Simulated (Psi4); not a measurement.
# C2H4N+ (SMILES CC#[NH+]) at PBE/pcseg-3 (density fitting, sweep point 4)

Aim: the vertical electron affinity of C2H4N+ at PBE/pcseg-3 (density fitting, sweep point 4), from 2 runs. The job is set up through a Python script.

The results are computed with Psi4 1.11.

### Step 1. Starting point

C2H4N+ has 7 atoms, charge +1, and is taken as a singlet. SMILES: `CC#[NH+]`. Geometry: relaxed at GFN2-xTB.

Bond lengths: C1–C2 1.386 Å, C2–N3 1.148 Å, C1–H4 1.095 Å, C1–H5 1.095 Å, C1–H6 1.095 Å, N3–H7 1.002 Å. Angles: C1–C2–N3 179.8°, C2–C1–H4 110.0°, C2–C1–H5 110.2°, C2–C1–H6 110.2°, C2–N3–H7 179.6°, H4–C1–H5 108.8°, H4–C1–H6 108.8°, H5–C1–H6 108.8°.

### Step 2. The energy at PBE/pcseg-3 (density fitting, sweep point 4)

calc.py

```python
import psi4

psi4.set_memory('1600 MB')
psi4.set_num_threads(1)
psi4.set_output_file('run.log', False)

m = psi4.geometry("""
1 1
C     -0.685640     0.519420    -0.277750
C      0.367920    -0.273690     0.149730
N      1.239250    -0.933880     0.500800
H     -1.494910    -0.109310    -0.664790
H     -0.352000     1.194970    -1.072680
H     -1.070300     1.117170     0.555560
H      1.995680    -1.514690     0.809120
symmetry c1
""")

psi4.set_options(dict(puream=True, scf_type='df', dft_radial_points=99, dft_spherical_points=590))

result, w = psi4.energy("pbe/pcseg-3", return_wfn=True)
print('E =', round(result, 9))
for k, v in sorted(psi4.core.scalar_variables().items()):
    print(f'{k:45s} {v:18.10f}')
```

The run is started by

```bash
$ python calc.py
```

run.log:

```text
[...]
  Running in c1 symmetry.
[...]
  Nuclear repulsion =   66.184252515091089
[...]
  Multiplicity = 1
[...]
  Nalpha       = 11
  Nbeta        = 11
[...]
    Number of basis functions: 312
[...]
   @DF-RKS iter   1:  -132.62771261802627    8.93188e-02   2.80633e-03 DIIS/ADIIS
[...]
   @DF-RKS iter   8:  -132.95494068372548   -7.34044e-07   7.64626e-07 DIIS
[...]
    Orbital Energies [Eh]
    ---------------------
    Doubly Occupied:
       1A    -14.303352     2A    -10.249482     3A    -10.148999
       4A     -1.149825     5A     -0.963982     6A     -0.851689
       7A     -0.695597     8A     -0.661252     9A     -0.661195
      10A     -0.579553    11A     -0.579532
[...]
  @DF-RKS Final Energy:  -132.95494068372548
   => Energetics <=
    Nuclear Repulsion Energy =             66.1842525150910888
    One-Electron Energy =                -303.1617985138840936
    Two-Electron Energy =                 122.7902053065585903
    DFT Exchange-Correlation Energy =     -18.7675999914910676
    Empirical Dispersion Energy =           0.0000000000000000
    VV10 Nonlocal Energy =                  0.0000000000000000
    Total Energy =                       -132.9549406837254821
[...]
 Multipole Moments:
 ------------------------------------------------------------------------------------
     Multipole            Electronic (a.u.)      Nuclear  (a.u.)        Total (a.u.)
 ------------------------------------------------------------------------------------
 L = 1.  Multiply by 2.5417464519 to convert [e a0] to [Debye]
 Dipole X            :          2.1178492           -1.9917418            0.1261075
 Dipole Y            :         -1.5912513            1.4888568           -0.1023945
 Dipole Z            :          0.8581785           -0.8056220            0.0525564
 Magnitude           :                                                    0.1707334
[...]
```

On the terminal:

```text
E = -132.954940684
CURRENT ENERGY                                   -132.9549406837
CURRENT REFERENCE ENERGY                         -132.9549406837
DD SOLVATION ENERGY                                 0.0000000000
DFT FUNCTIONAL TOTAL ENERGY                      -132.9549406837
DFT TOTAL ENERGY                                 -132.9549406837
DFT VV10 ENERGY                                     0.0000000000
DFT XC ENERGY                                     -18.7675999915
GRID ELECTRONS ALPHA                               11.0000000075
GRID ELECTRONS BETA                                11.0000000075
GRID ELECTRONS TOTAL                               22.0000000151
NUCLEAR REPULSION ENERGY                           66.1842525151
ONE-ELECTRON ENERGY                              -303.1617985139
PCM POLARIZATION ENERGY                             0.0000000000
PE ENERGY                                           0.0000000000
SCF ITERATION ENERGY                             -132.9549406837
SCF ITERATIONS                                      8.0000000000
SCF TOTAL ENERGY                                 -132.9549406837
TWO-ELECTRON ENERGY                               122.7902053066
XC GRID RADIAL POINTS                              99.0000000000
XC GRID SPHERICAL POINTS                          590.0000000000
XC GRID TOTAL POINTS                           392809.0000000000
```

It took 44 s on 1 thread of Intel Xeon Platinum 8488C (Sapphire Rapids), shared host; peak memory 1.3 GiB.

### Step 3. Doublet neutral C2H4N, same level

job.py

```python
import psi4

psi4.set_memory(1600000000)
psi4.set_num_threads(1)
psi4.core.set_output_file('output.dat', False)

mol = psi4.geometry("""
0 2
C     -0.685640     0.519420    -0.277750
C      0.367920    -0.273690     0.149730
N      1.239250    -0.933880     0.500800
H     -1.494910    -0.109310    -0.664790
H     -0.352000     1.194970    -1.072680
H     -1.070300     1.117170     0.555560
H      1.995680    -1.514690     0.809120
symmetry c1
""")

psi4.set_options({
    'basis': 'pcseg-3',
    'reference': 'uks',
    'puream': True,
    'scf_type': 'df',
    'dft_radial_points': 99,
    'dft_spherical_points': 590,
    'maxiter': 150,
})

result, w = psi4.energy("pbe", return_wfn=True)
print(f'total energy {result:.8f} hartree = {result * 27.211386:.5f} eV')
```

The run is started by

```bash
$ python job.py
```

output.dat:

```text
[...]
  Running in c1 symmetry.
[...]
  Nuclear repulsion =   66.184252515091089
[...]
  Multiplicity = 2
[...]
  Nalpha       = 12
  Nbeta        = 11
[...]
    Number of basis functions: 312
[...]
   @DF-UKS iter   1:  -132.55895807995563    1.58073e-01   3.47886e-03 ADIIS/DIIS
[...]
   @DF-UKS iter  10:  -133.11534045687253   -2.10784e-07   7.86269e-07 DIIS
[...]
   @S^2 Observed:                7.523029184E-01
[...]
    Orbital Energies [Eh]
    ---------------------
    Alpha Occupied:
       1A    -13.988867     2A     -9.907058     3A     -9.901835
       4A     -0.851491     5A     -0.696744     6A     -0.568716
       7A     -0.434956     8A     -0.403474     9A     -0.400899
      10A     -0.310065    11A     -0.309272    12A     -0.033654
    Alpha Virtual:
      13A     -0.025185    14A     -0.019231    15A      0.001295
      16A      0.036489    17A      0.039403    18A      0.047400
      19A      0.078733    20A      0.082626    21A      0.091229
      22A      0.092523    23A      0.107343    24A      0.135967
      25A      0.174935    26A      0.179724    27A      0.188299
[...]
  @DF-UKS Final Energy:  -133.11534045687253
   => Energetics <=
    Nuclear Repulsion Energy =             66.1842525150910888
    One-Electron Energy =                -309.4625837848512901
    Two-Electron Energy =                 129.2550973966476704
    DFT Exchange-Correlation Energy =     -19.0921065837600068
    Empirical Dispersion Energy =           0.0000000000000000
    VV10 Nonlocal Energy =                  0.0000000000000000
    Total Energy =                       -133.1153404568725307
[...]
 Multipole Moments:
 ------------------------------------------------------------------------------------
     Multipole            Electronic (a.u.)      Nuclear  (a.u.)        Total (a.u.)
 ------------------------------------------------------------------------------------
 L = 1.  Multiply by 2.5417464519 to convert [e a0] to [Debye]
 Dipole X            :          2.0752834           -1.9917418            0.0835416
 Dipole Y            :         -1.7464828            1.4888568           -0.2576260
 Dipole Z            :          0.8809533           -0.8056220            0.0753313
 Magnitude           :                                                    0.2811141
[...]
```

On the terminal:

```text
total energy -133.11534046 hartree = -3622.25291 eV
```

Run time: 87 s. Hardware: 1 thread of Intel Xeon Platinum 8488C (Sapphire Rapids), shared host; peak memory 1.4 GiB.

### Step 4. Results

At PBE/pcseg-3 (density fitting, sweep point 4):

```
                                                 quantity          value
                             singlet C2H4N+: total energy  -132.95494 Eh
                              singlet C2H4N+: HOMO energy      -15.77 eV
                              singlet C2H4N+: LUMO energy       -8.00 eV
                            singlet C2H4N+: HOMO–LUMO gap        7.77 eV
                      doublet neutral C2H4N: total energy  -133.11534 Eh
                     doublet neutral C2H4N: dipole moment         0.71 D
doublet neutral C2H4N: HOMO energy (highest over α and β)       -0.92 eV
 doublet neutral C2H4N: LUMO energy (lowest over α and β)       -0.69 eV
                              doublet neutral C2H4N: ⟨S²⟩          0.752
      vertical electron affinity (to the doublet neutral)       4.365 eV
```

In words: At fixed nuclei the extra electron is bound by 4.36 eV (101 kcal/mol). 
